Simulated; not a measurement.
## Voigt–Reuss–Hill bulk modulus of wurtzite CdS at several levels of theory

No measured value is used here.

```
level (code)                   value (GPa)  cell (Å³/atom)
-----------------------------  -----------  --------------
LDA                          67.8           23.85
PBE                          53.3           26.03
PBEsol                       61.2           24.71
r²SCAN                       60.3           25.40
B3LYP (VWN-RPA form)         53.5           26.63
Hartree–Fock                 55.9           27.52
```

Each level is taken at its own relaxed cell. Cutoffs and k meshes differ between the levels. The program's density-functional and Hartree–Fock values are scalar-relativistic unless marked +SOC, with PAW data made under PBE.

The program is a first-principles code.
